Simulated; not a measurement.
Chalcopyrite AgGaSe2, treated with LDA (PAW).

Numerical settings: plane-wave cutoff 520 eV, 8×8×8 k mesh, Fermi–Dirac smearing 0.01 eV, no spin polarisation, scalar-relativistic PAW data made under PBE.

Shape and atoms are relaxed at each volume.

Pressure at four volumes; x = ln(V/23.465 Å³). One pressure is withheld.

```
V (Å³/atom)        x  P (GPa)
-----------  -------  -------
22.526       -0.0408        ?
22.996       -0.0202     1.43
23.465        0.0000     0.00
24.403        0.0392    -2.41
```

**Question.** Pass a parabola P(x) through the three rows shown, estimate the bulk modulus and its pressure derivative near zero pressure, and predict the withheld pressure.

**Answer.** Slopes between the rows: (0.00 − (1.43))/(0.0000 − (-0.0202)) = -70.79 and (-2.41 − (0.00))/(0.0392 − (0.0000)) = -61.48 GPa. Their difference over the span 0.0594 is c = 9.31/0.0594 = 156.7 GPa, so P(x) = 1.43 + (-70.79)(x − (-0.0202)) + 156.7 (x − (-0.0202))(x − (0.0000)). At the middle row B = −dP/dx = −[-70.79 + 156.7 × 0.0202] = 67.6 GPa, and B′ = dB/dP = 2c/B = 4.6. At x = -0.0408 the parabola gives 3.02 GPa; the run gives 3.03 GPa. The Birch–Murnaghan fit to the energies at all volumes has B0 = 67.4 GPa and B′ = 4.8.

The program is a quantum-chemistry and plane-wave code.
